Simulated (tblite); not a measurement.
# C3H4S (thioacrolein): GFN1-xTB

What is the energy difference between two shapes of C3H4S (thioacrolein) at GFN1-xTB? Input form: a Python script.

The results are computed with tblite 0.8.0.

19 further runs of the same task are left out: 19 set aside as unsound or not needed.

### Step 1. The system as given

C3H4S has 8 atoms, charge 0, and is taken as a singlet. As SMILES, `C=CC=S`. Geometry: optimised at GFN1-xTB. This is one conformer, not always the lowest.

Bond lengths: C1–C2 1.336 Å, C2–C3 1.444 Å, C3–S4 1.629 Å, C1–H5 1.083 Å, C1–H6 1.081 Å, C2–H7 1.086 Å, C3–H8 1.092 Å. Angles: C1–C2–C3 123.2°, C2–C3–S4 123.4°, C1–C2–H7 120.7°, C3–C2–H7 116.1°, C2–C1–H5 121.9°, C2–C1–H6 122.1°, C2–C3–H8 115.2°, S4–C3–H8 121.4°, H5–C1–H6 116.0°.

### Step 2. Vibrational wavenumbers at GFN1-xTB

Contents of geom.xyz:

```xyz
8

C     -0.402015     1.037208    -0.619093
C     -0.451969    -0.151491    -0.010546
C      0.707590    -0.798549     0.555539
S      0.652362    -2.247549     1.297694
H      0.524018     1.588382    -0.722412
H     -1.281840     1.506092    -1.037366
H     -1.392194    -0.687834     0.082264
H      1.644049    -0.246260     0.453920
```

Contents of calc.py:

```python
import json
import numpy as np
from tblite.interface import Calculator
from tblite.interface import symbols_to_numbers
from ase.data import atomic_masses

symbols = list(map(str, np.loadtxt("geom.xyz", skiprows=2, usecols=0, dtype=str, ndmin=1)))
numbers = np.array(symbols_to_numbers(symbols))
positions = np.loadtxt("geom.xyz", skiprows=2, usecols=(1, 2, 3), ndmin=2) / 0.529177210903

calculator = Calculator("GFN1-xTB", numbers, positions, charge=0, uhf=0)
calculator.set("verbosity", 0)
calculator.set("accuracy", 0.01)
res = calculator.singlepoint()
h = 0.005  # bohr
n = positions.size
H, D = np.zeros((n, n)), np.zeros((n, 3))
for a in range(n):
    g, d = [], []
    for sign in (1, -1):
        x = positions.ravel().copy()
        x[a] += sign * h
        calculator.update(x.reshape(-1, 3))
        y = calculator.singlepoint()
        g.append(y.get('gradient').ravel())
        d.append(y.get('dipole'))
    H[a], D[a] = (g[0] - g[1]) / (2 * h), (d[0] - d[1]) / (2 * h)
mass = np.repeat(atomic_masses[numbers], 3)
H = (H + H.T) / 2 / np.sqrt(np.outer(mass, mass))
# project out translations and rotations
com = positions - atomic_masses[numbers] @ positions / atomic_masses[numbers].sum()
T = [np.tile(v, len(numbers)) for v in np.eye(3)] + [np.cross(com, v).ravel() for v in np.eye(3)]
U, sv, _ = np.linalg.svd((np.array(T) * np.sqrt(mass)).T)
Q = U[:, (sv > 1e-3 * sv.max()).sum():]
w, V = np.linalg.eigh(Q.T @ H @ Q)
freq = np.sign(w) * np.sqrt(np.abs(w)) * 5140.487
inten = (((Q @ V).T / np.sqrt(mass)) @ D) ** 2
inten = inten.sum(axis=1) * 974.88
print(f"E = {res.get('energy'):.8f} Eh, max gradient {np.abs(res.get('gradient')).max():.2e} Eh/bohr")
print("mode   frequency/cm^-1   IR/(km/mol)")
for i, (v, s) in enumerate(zip(freq, inten), 1):
    print(f"{i:4d} {v:14.2f} {s:14.3f}")
zpe = freq[freq > 0].sum() / 2 / 219474.63
print(f"imaginary modes: {(freq < -10).sum()}, zero-point energy {zpe:.6f} Eh = {zpe * 2625.4996:.4f} kJ/mol")
out = {k: np.asarray(res.get(k)).tolist() for k in ("energy", "gradient", "charges", "dipole", "orbital-energies", "orbital-occupations")}
out.update(symbols=symbols, positions=(positions * 0.529177210903).tolist(), frequencies=freq.tolist(), intensities=inten.tolist(), zpe=zpe)
json.dump(out, open("results.json", "w"))
```

The run is started by

```
$ python calc.py
```

The log of the run:

```text
E = -12.11032173 Eh, max gradient 2.35e-05 Eh/bohr
mode   frequency/cm^-1   IR/(km/mol)
   1         124.15          0.138
   2         260.12          1.848
   3         435.30          0.475
   4         564.73          7.266
   5         826.98          4.457
   6         875.36         16.012
   7         897.77          8.566
   8         998.73         19.658
   9        1091.73          2.566
  10        1180.16          4.951
  11        1254.86          0.808
  12        1314.57          0.374
  13        1396.66         21.339
  14        1632.31          4.843
  15        3006.17         28.183
  16        3090.81         11.485
  17        3108.08          5.060
  18        3158.10         11.480
imaginary modes: 0, zero-point energy 0.057448 Eh = 150.8286 kJ/mol
```

Wall time 0.34 s (1 thread of Intel Xeon at 2.70GHz, shared host).

### Step 3. The distorted shape: energy and forces at GFN1-xTB

Contents of calc.py:

```python
import json
import numpy as np
from tblite.interface import Calculator

symbols = ["C", "C", "C", "S", "H", "H", "H", "H"]
numbers = np.array([6, 6, 6, 16, 1, 1, 1, 1])
positions = np.array([
    [-0.866786, 0.767101, -0.570877],
    [-0.917996, -0.420969, 0.037143],
    [0.234584, -1.056189, 0.596133],
    [0.193704, -2.503689, 1.339683],
    [0.524250, 1.578500, -0.716960],
    [-1.744546, 1.231701, -0.986757],
    [-1.851826, -0.958379, 0.132033],
    [1.182954, -0.531289, 0.510453],
]) / 0.52917721

xtb = Calculator("GFN1-xTB", numbers, positions, charge=0, uhf=0)
xtb.set("verbosity", 0)
xtb.set("accuracy", 0.1)
xtb.add("spin-polarization", 1.0)
wfn = xtb.singlepoint()

print(f"E(total): {wfn.get('energy') * 27.211386:.8f} eV")
eps = np.atleast_2d(wfn.get("orbital-energies")) * 27.211386
occ = np.atleast_2d(wfn.get("orbital-occupations"))
filled = occ.sum(axis=0) if eps.shape[0] == 1 else occ[0]
homo = np.nonzero(filled > 0.5)[0].max()
print("  MO   occupation   energy/eV")
for i in range(max(0, homo - 4), min(eps.shape[1], homo + 5)):
    print(f"{i + 1:4d} {filled[i]:10.4f} {eps[0, i]:12.4f}")
mu = wfn.get("dipole") * 2.541746
print(f"|mu|: {np.linalg.norm(mu):.4f} D, components " + " ".join(f"{c:.4f}" for c in mu))
q = wfn.get("charges")
g = wfn.get("gradient")
print("atom     charge      dE/dx        dE/dy        dE/dz   (Eh/bohr)")
for i, s in enumerate(symbols):
    print(f"{s:<2}{i + 1:<3} {q[i]:9.4f} {g[i, 0]:12.7f} {g[i, 1]:12.7f} {g[i, 2]:12.7f}")
print(f"gradient norm {np.linalg.norm(g):.6f} Eh/bohr")
out = {k: np.asarray(wfn.get(k)).tolist() for k in ("energy", "gradient", "charges", "dipole", "orbital-energies", "orbital-occupations")}
out.update(symbols=symbols, positions=(positions * 0.529177210903).tolist())
json.dump(out, open("results.json", "w"))
```

The run is started by

```
$ python calc.py
```

The log of the run:

```text
E(total): -327.48502413 eV
  MO   occupation   energy/eV
   7     1.0000     -13.6245
   8     1.0000     -13.4447
   9     1.0000     -13.0865
  10     1.0000     -11.8911
  11     1.0000     -10.6214
  12     0.0000      -9.0636
  13     0.0000      -6.4764
  14     0.0000      -6.0371
  15     0.0000      -3.6263
|mu|: 2.0178 D, components -0.5321 1.6819 -0.9797
atom     charge      dE/dx        dE/dy        dE/dz   (Eh/bohr)
C 1     -0.0286   -0.0657954   -0.0324328    0.0038095
C 2     -0.0278   -0.0096331   -0.0153426    0.0060107
C 3      0.0955   -0.0062059    0.0076616   -0.0051118
S 4     -0.1592    0.0015712    0.0037903   -0.0016883
H 5      0.0038    0.0814800    0.0477525   -0.0086647
H 6      0.0418   -0.0049874   -0.0065543    0.0024206
H 7      0.0501    0.0037373    0.0000810    0.0007190
H 8      0.0244   -0.0001667   -0.0049557    0.0025050
gradient norm 0.122541 Eh/bohr
```

It took 0.18 s on 1 thread of Intel Xeon at 2.70GHz, shared host.

### Step 4. Outcome

Level: GFN1-xTB.

| quantity | value |
| --- | --- |
| first shape: total energy | -12.11032 Eh |
| first shape: dipole moment | 2.19 D |
| first shape: HOMO energy | -10.62 eV |
| first shape: LUMO energy | -9.04 eV |
| first shape: HOMO–LUMO gap | 1.58 eV |
| first shape: largest force on an atom | 0.001 eV/Å |
| first shape: lowest harmonic wavenumber | 124 cm⁻¹ |
| first shape: highest harmonic wavenumber | 3158 cm⁻¹ |
| first shape: zero-point energy | 150.8 kJ/mol |
| distorted shape: total energy | -12.03485 Eh |
| distorted shape: dipole moment | 2.02 D |
| distorted shape: HOMO energy | -10.62 eV |
| distorted shape: LUMO energy | -9.06 eV |
| distorted shape: HOMO–LUMO gap | 1.56 eV |
| distorted shape: largest force on an atom | 4.877 eV/Å |
| energy change with the atoms displaced | 2.054 eV |

**Reading.** All 18 modes (first shape) are real, so the shape is a minimum at this level. Mulliken charges (distorted shape) run from -0.16 on S4 to +0.10 on C3.
